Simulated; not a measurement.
Chalcopyrite CdSnP2 was calculated with PBE-D4 (PAW).

Numerical settings: plane-wave cutoff 520 eV, 8×8×8 k mesh, Fermi–Dirac smearing 0.01 eV, scalar-relativistic PAW data made under PBE.

Shape and atoms are relaxed at each volume.

Pressure at four volumes; x = ln(V/25.216 Å³). One pressure is withheld.

```tsv
V (Å³/atom)	x	P (GPa)
24.208	-0.0408	?
24.712	-0.0202	1.33
25.216	0.0000	-0.02
26.225	0.0392	-2.29
```

Pass a parabola P(x) through the three rows shown, estimate the bulk modulus and its pressure derivative near zero pressure, and predict the withheld pressure.

Slopes between the rows: (-0.02 − (1.33))/(0.0000 − (-0.0202)) = -66.83 and (-2.29 − (-0.02))/(0.0392 − (0.0000)) = -57.91 GPa. Their difference over the span 0.0594 is c = 8.92/0.0594 = 150.2 GPa, so P(x) = 1.33 + (-66.83)(x − (-0.0202)) + 150.2 (x − (-0.0202))(x − (0.0000)). At the middle row B = −dP/dx = −[-66.83 + 150.2 × 0.0202] = 63.8 GPa, and B′ = dB/dP = 2c/B = 4.7. At x = -0.0408 the parabola gives 2.83 GPa; the run gives 2.84 GPa. The Birch–Murnaghan fit to the energies at all volumes has B0 = 63.6 GPa and B′ = 4.7.

Note: the relaxation could not lower the start's symmetry, so the cell can be a saddle point above a distorted one.

Spin–orbit coupling is not included.
